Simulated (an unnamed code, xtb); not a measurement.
Breaking the O1–O2 bond in O2 (multiplicity 3 held). Energies count from the point at 1.204 Å.


| level | energy at R = 4.817 Å (kcal/mol) | cost |
|---|---|---|
| GFN2-xTB | 229.63 | - |
| RO-HF/cc-pVTZ | 440.34 | - |
| U-HF/cc-pVTZ | 55.34 | - |
| RO-PBE/cc-pVTZ | 211.99 | ×1 |
| U-PBE/cc-pVTZ | 160.35 | - |
| RO-r2SCAN/cc-pVTZ | 232.09 | ×3 |
| U-r2SCAN/cc-pVTZ | 144.53 | - |
| RO-B3LYP/cc-pVTZ | 254.39 | ×1 |
| U-B3LYP/cc-pVTZ | 139.86 | - |
| RO-wB97X-V/cc-pVTZ | 341.18 | ×4 |
| U-wB97X-V/cc-pVTZ | 143.82 | - |
| U-MP2/cc-pVTZ | 149.03 | - |
| U-SCS-MP2/cc-pVTZ | 134.59 | - |
| U-CCSD/cc-pVTZ | 122.40 | - |
| CASSCF(12,8)/cc-pVTZ | 91.46 | - |
| SC-NEVPT2 on CASSCF(12,8)/cc-pVTZ | 117.98 | - |
| FIC-NEVPT4(SD) on CASSCF(12,8)/cc-pVTZ | 113.39 | - |
| FIC-MRCISD on CASSCF(12,8)/cc-pVTZ | 110.56 | - |
| FIC-MRCISD+Q on CASSCF(12,8)/cc-pVTZ | 112.31 | - |

The rows run from 55.34 (U-HF/cc-pVTZ) to 440.34 kcal/mol (RO-HF/cc-pVTZ). The 4 U-functionals in cc-pVTZ without D3 or D4 span 20.49, from U-B3LYP to U-PBE.

Restricted levels (R-, RO-) in cc, def2 and unpolarised 6-31G sets keep to the state of the molecule at rest. U- levels take the lowest unrestricted solution at each point, which mixes spins at long bonds. Active spaces are followed from rest. Curves can end on different states.

Correlated levels freeze the cores.

Doubts at one or more of the structures used: a restricted determinant that unrestricted orbitals would lower (RO-HF/cc-pVTZ, RO-PBE/cc-pVTZ, RO-r2SCAN/cc-pVTZ, RO-B3LYP/cc-pVTZ, RO-wB97X-V/cc-pVTZ); a spin-contaminated determinant (U-HF/cc-pVTZ, U-PBE/cc-pVTZ, U-r2SCAN/cc-pVTZ, U-B3LYP/cc-pVTZ, U-wB97X-V/cc-pVTZ, U-MP2/cc-pVTZ, U-SCS-MP2/cc-pVTZ, U-CCSD/cc-pVTZ); the program's own flag: other amplitudes (U-CCSD/cc-pVTZ).

Codes used: the unnamed code with Gaussian orbitals; xtb for the GFN methods.  The GFN methods have no spin term and hold the electronic entropy of 300 K.

Costs are rough ratios of core time to RO-B3LYP/cc-pVTZ (about 0.9 s over the structures, on one shared machine); a dash marks a level with no comparable run of its own.
